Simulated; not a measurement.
Isolated molecules relaxed with PBE0-D4/def2-TZVP; ΔE leaves out vibrations. CCSD(T)/CBS adds triple-zeta CCSD(T) − MP2 to the extrapolated MP2 energy (def2 sets, frozen cores). This one scheme is used for every species. Functionals use def2-TZVPP. B3LYP here is the variant with VWN-RPA as its local correlation; programs differ in this. Each species was taken in one conformer, which may not be the lowest.

Reaction (substitution at a C–O bond): `OCCCF` + NH₃ → `NCCCF` + H₂O

```tsv
level	ΔE (kcal/mol)	difference from CCSD(T)/CBS
PBE-D4	-1.3	1.1
r2SCAN-D4	-0.8	1.6
PBE0-D4	-1.8	0.6
B3LYP-D4	-1.0	1.4
ωB97X-V	-1.0	1.4
ωB97M-V	-1.2	1.2
B2PLYP	-1.1	1.3
PBE	-1.0	1.4
r2SCAN	-0.7	1.7
PBE0	-1.5	0.9
B3LYP	-0.5	1.9
HF/def2-TZVPP	-0.4	2.0
MP2/def2-TZVPP	-2.5	-0.1
SCS-MP2/def2-TZVPP	-1.9	0.5
CCSD/def2-TZVPP	-1.7	0.7
CCSD(T)/def2-TZVPP	-1.8	0.6
HF/def2-QZVPP	-0.5	1.9
MP2/def2-QZVPP	-2.9	-0.5
SCS-MP2/def2-QZVPP	-2.3	0.1
HF/CBS(def2)	-0.5	1.9
MP2/CBS(def2)	-3.1	-0.7
CCSD/CBS(def2)	-2.3	0.1
CCSD(T)/CBS	-2.4	0
```

Largest T1 diagnostic among the species: 0.010.

In def2-TZVPP, CCSD(T) changes the Hartree–Fock value by −1.4 kcal/mol (the triples alone add −0.1 kcal/mol) and MP2 changes it by −2.2 kcal/mol.

CCSD(T)/CBS has its own doubt, a few kJ/mol and more with outer-core shells, so smaller differences from it don't rank the levels.

Wall times of runs on species here (3 to 13 atoms): PBE0-D4/def2-TZVPP single point (4 runs), 0.2 to 2.9 s each; CCSD(T)/def2-TZVPP single point (4 runs), 0.3 s to 3.7 min each. They ran on 2 to 4 threads of various AMD EPYC, Arm Neoverse and Intel Xeon processors (where recorded). Some hosts were shared, and the program was a development build.
